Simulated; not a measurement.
C₄H₄ClF, SMILES `C#CC(C)(F)Cl`. Total charge 0; spin multiplicity 1. The geometry is a stationary point of PBE0-D4/def2-TZVP.

```xyz
10

C    -1.616   -1.404    0.844
C    -0.973   -0.474    0.447
C    -0.162    0.622   -0.059
C     1.191    0.180   -0.560
F    -0.830    1.247   -1.075
Cl    0.047    1.832    1.255
H    -2.196   -2.222    1.202
H     1.749   -0.301    0.242
H     1.741    1.050   -0.918
H     1.049   -0.529   -1.377
```

Question: What is the dipole moment at r2SCAN/def2-TZVPP? (Estimate.)

Answer: The calculation gave: 2.26 D, with components (0.87, -2.08, -0.11) D in this frame, pointing from negative to positive charge.

Question: And with PBE, B3LYP, ωB97M-V? (Best estimate.)

Answer: The calculation gave: PBE 2.13 D, B3LYP 2.24 D, ωB97M-V 2.24 D.

Question: Give the Mulliken charges with r2SCAN, ωB97M-V, B3LYP in def2-TZVPP. (Best estimate.)

Answer: the program gave:
```csv
atom,r2SCAN,ωB97M-V,B3LYP
C1,0.21,0.10,0.19
C2,-0.41,-0.34,-0.44
C3,0.22,0.17,0.24
C4,-0.14,-0.28,-0.24
F5,-0.19,-0.17,-0.19
Cl6,-0.14,-0.08,-0.13
H7,0.24,0.24,0.26
H8,0.07,0.12,0.10
H9,0.07,0.13,0.11
H10,0.06,0.12,0.10
```

B3LYP here is the variant with VWN-RPA as its local correlation; programs differ in this.

Wall-clock times of runs on this molecule (10 atoms): PBE0-D4/def2-TZVPP single point, 2.9 s; wB97M-V/def2-TZVPP single point, 11 s; PBE0-D4/def2-TZVP relaxation, 34 s. They ran on 4 threads of Arm Neoverse V1. The hosts were shared with other jobs. The program was a development build.
